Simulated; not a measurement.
Isomers of C₃H₃NO, relaxed with PBE0-D4/def2-TZVP; electronic energies, one conformer each and not always the lowest. Functionals use def2-TZVPP; CBS adds triple-zeta CCSD(T) − MP2 to the MP2 limit of def2-TZVPP and def2-QZVPP.

Order them by energy at frozen-core CCSD(T)/CBS, lowest first. (An estimate is asked.)
A. `CC(=O)C#N`
B. `C=C(O)C#N`
C. `C=C1N=C1O`
D. `C=C1OC1=N`
E. `NC=C=C=O`
F. `c1cocn1`

F (0.0 kcal/mol), A (2.9 kcal/mol), B (10.5 kcal/mol), E (23.2 kcal/mol), D (49.4 kcal/mol), C (50.8 kcal/mol).

How do PBE0-D4, B3LYP, B3LYP-D4, HF/CBS(def2) place them (kcal/mol, against `c1cocn1`)? (Best estimate.)

The program gave:
| isomer | PBE0-D4 | B3LYP | B3LYP-D4 | HF/CBS(def2) |
| --- | --- | --- | --- | --- |
| `C=C1OC1=N` | 47.8 | 45.1 | 45.9 | 50.7 |
| `C=C1N=C1O` | 49.3 | 48.0 | 48.7 | 48.5 |
| `NC=C=C=O` | 20.0 | 13.5 | 14.6 | 21.8 |
| `C=C(O)C#N` | 16.9 | 9.9 | 10.5 | 6.0 |
| `CC(=O)C#N` | 9.4 | 1.9 | 2.7 | -4.4 |

B3LYP here is the variant with VWN-RPA as its local correlation; programs differ in this.

Wall times of runs on species here: PBE0-D4/def2-TZVP vibrational analysis (6 runs), 73 s to 2.9 min each. They ran on 2 threads of various AMD EPYC and Arm Neoverse processors (where recorded), plus one NVIDIA H100 GPU for one of the runs. Some shared hosts and GPUs; development build.
